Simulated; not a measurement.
Input file:

```yaml
crystal:
  periodic: [false, false, false]
  atoms:
    - { symbol: C, position_ang: [-0.2542, 0.5392, -0.89] }
    - { symbol: "N", position_ang: [-0.2835, -0.498, 0.0506] }
    - { symbol: C, position_ang: [0.5634, -0.498, 1.0919] }
    - { symbol: O, position_ang: [1.5324, 0.3489, 1.3209] }
    - { symbol: H, position_ang: [-0.7344, 0.2079, -1.8517] }
    - { symbol: H, position_ang: [-0.9237, 1.4048, -0.5012] }
    - { symbol: H, position_ang: [0.57835, 0.43984, 0.53663] }
    - { symbol: H, position_ang: [-0.9879, -1.1604, 0.034] }
    - { symbol: H, position_ang: [0.4415, -1.3522, 1.8073] }
basis:
  gaussian: { orbitals: STO-3G }
hamiltonian:
  xc: lda
relax:
  f_tol: 0.02
  max_steps: 50
```

Command:

```bash
$ dft run input.yaml --threads 1 --pin off --max-ram 2048MiB --backend cpu --events-out ev --progress --plain --runs-dir out
```

Hardware: 1 thread of Arm Neoverse V2, on a shared host.

Task: Roughly how long does this run take, and how much memory?

Result: 14 s, with a peak of 0.11 GiB, for 13 ionic steps.
